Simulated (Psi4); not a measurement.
# BH2F (SMILES BF) at M06-2X/6-311+G(d,p) (sweep point 5)

What is the vertical ionisation energy of BH2F at M06-2X/6-311+G** (sweep point 5)? 

The results are computed with Psi4 1.11.

4 further runs of the same task are left out: 4 set aside as unsound or not needed.

## (1) The molecule

BH2F has 4 atoms, charge 0, and is taken as a singlet. As SMILES, `BF`. The coordinates come from a PBE0-D4/def2-TZVP relaxation.

Bond lengths: B1–F2 1.317 Å, B1–H3 1.197 Å, B1–H4 1.198 Å. Angles: F2–B1–H3 117.8°, F2–B1–H4 117.8°, H3–B1–H4 124.4°.

## (2) The energy at M06-2X/6-311+G(d,p) (sweep point 5)

Input file bfh2.inp:

```
memory 1600 MB

molecule {
  0 1
  B     -0.027300    -0.004000    -0.030800
  F      1.061200    -0.296700     0.649900
  H     -1.012500    -0.649100     0.186200
  H      0.034200     0.889600    -0.825600
  units angstrom
  symmetry c1
}

set globals {
  basis 6-311+G**
  reference rks
  puream true
  scf_type pk
  dft_radial_points 75
  dft_spherical_points 302
}

e, wfn = energy("m06-2x", return_wfn=True)
```

Started as:

```
$ psi4 bfh2.inp bfh2.out -n 1
```

bfh2.out (excerpt; [...] marks lines left out):

```text
[...]
  Running in c1 symmetry.
[...]
  Nuclear repulsion =   27.175758468175218
[...]
  Multiplicity = 1
[...]
  Nalpha       = 8
  Nbeta        = 8
[...]
    Number of basis functions: 56
[...]
   @RKS iter   1:  -125.88435191211136   -6.13786e-01   5.30594e-03 DIIS/ADIIS
[...]
   @RKS iter   7:  -125.91476437177926   -4.12547e-09   1.85278e-07 DIIS
[...]
    Orbital Energies [Eh]
    ---------------------
    Doubly Occupied:
       1A    -25.258297     2A     -7.110692     3A     -1.370090
       4A     -0.666238     5A     -0.581440     6A     -0.559408
       7A     -0.525313     8A     -0.398174
[...]
  @RKS Final Energy:  -125.91476437177926
   => Energetics <=
    Nuclear Repulsion Energy =             27.1757584681752178
    One-Electron Energy =                -227.2141037196427362
    Two-Electron Energy =                  81.4372140963987050
    DFT Exchange-Correlation Energy =      -7.3136332167104410
    Empirical Dispersion Energy =           0.0000000000000000
    VV10 Nonlocal Energy =                  0.0000000000000000
    Total Energy =                       -125.9147643717792562
[...]
 Multipole Moments:
 ------------------------------------------------------------------------------------
     Multipole            Electronic (a.u.)      Nuclear  (a.u.)        Total (a.u.)
 ------------------------------------------------------------------------------------
 L = 1.  Multiply by 2.5417464519 to convert [e a0] to [Debye]
 Dipole X            :          1.5784372           -1.8791707           -0.3007335
 Dipole Y            :         -0.4246187            0.5054210            0.0808023
 Dipole Z            :          0.9873094           -1.1752995           -0.1879901
 Magnitude           :                                                    0.3637443
[...]
```

Run time: 5.4 s. Hardware: 1 thread of Intel Xeon Platinum 8375C at 2.90GHz (Ice Lake), shared host; peak memory 0.55 GiB.

## (3) The doublet cation at the same level

Input file calc.in:

```
memory 1600 MB

molecule {
  1 2
  B     -0.027300    -0.004000    -0.030800
  F      1.061200    -0.296700     0.649900
  H     -1.012500    -0.649100     0.186200
  H      0.034200     0.889600    -0.825600
  symmetry c1
}

set globals {
  basis                6-311+G**
  reference            uks
  puream               true
  scf_type             pk
  dft_radial_points    75
  dft_spherical_points 302
  maxiter              100
}

energy("m06-2x")
```

Started as:

```
$ psi4 calc.in calc.out -n 1
```

calc.out (excerpt; [...] marks lines left out):

```text
[...]
  Running in c1 symmetry.
[...]
  Nuclear repulsion =   27.175758468175218
[...]
  Multiplicity = 2
[...]
  Nalpha       = 8
  Nbeta        = 7
[...]
    Number of basis functions: 56
[...]
   @UKS iter   1:  -125.43152175153364   -1.60955e-01   3.35393e-03 ADIIS/DIIS
[...]
   @UKS iter   9:  -125.44844009345566   -8.56265e-09   3.02684e-07 DIIS
[...]
   @S^2 Observed:                7.586678950E-01
[...]
    Orbital Energies [Eh]
    ---------------------
    Alpha Occupied:
       1A    -25.631049     2A     -7.487889     3A     -1.723009
       4A     -1.014107     5A     -0.947266     6A     -0.898769
       7A     -0.897537     8A     -0.785955
    Alpha Virtual:
       9A     -0.313787    10A     -0.170697    11A     -0.152452
      12A     -0.127914    13A     -0.108256    14A     -0.106666
      15A     -0.040670    16A     -0.039663    17A      0.056824
      18A      0.074171    19A      0.081258    20A      0.122212
      21A      0.153190    22A      0.169524    23A      0.206646
      24A      0.242960    25A      0.272487    26A      0.282273
[...]
  @UKS Final Energy:  -125.44844009345566
   => Energetics <=
    Nuclear Repulsion Energy =             27.1757584681752178
    One-Electron Energy =                -221.6071226250050756
    Two-Electron Energy =                  76.1064442968030761
    DFT Exchange-Correlation Energy =      -7.1235202334288719
    Empirical Dispersion Energy =           0.0000000000000000
    VV10 Nonlocal Energy =                  0.0000000000000000
    Total Energy =                       -125.4484400934556589
[...]
 Multipole Moments:
 ------------------------------------------------------------------------------------
     Multipole            Electronic (a.u.)      Nuclear  (a.u.)        Total (a.u.)
 ------------------------------------------------------------------------------------
 L = 1.  Multiply by 2.5417464519 to convert [e a0] to [Debye]
 Dipole X            :          0.4144199           -1.8791707           -1.4647508
 Dipole Y            :         -0.1114124            0.5054210            0.3940087
 Dipole Z            :          0.2591817           -1.1752995           -0.9161178
 Magnitude           :                                                    1.7720072
[...]
```

It took 8.1 s on 1 thread of Intel Xeon Platinum 8375C at 2.90GHz (Ice Lake), shared host; peak memory 0.55 GiB.

## (4) Results

Level: M06-2X/6-311+G** (sweep point 5).

```
                                          quantity          value
                        singlet BH2F: total energy  -125.91476 Eh
                       singlet BH2F: dipole moment         0.92 D
                         singlet BH2F: HOMO energy      -10.83 eV
                         singlet BH2F: LUMO energy       -0.42 eV
                       singlet BH2F: HOMO–LUMO gap       10.41 eV
                      doublet cation: total energy  -125.44844 Eh
doublet cation: HOMO energy (highest over α and β)      -21.39 eV
 doublet cation: LUMO energy (lowest over α and β)      -14.60 eV
                              doublet cation: ⟨S²⟩          0.759
vertical ionisation energy (to the doublet cation)      12.689 eV
```

**Reading.** Removing an electron at fixed nuclei costs 12.69 eV (293 kcal/mol). −ε(HOMO) before ionisation, 10.83 eV, is 1.85 eV below this ionisation energy.
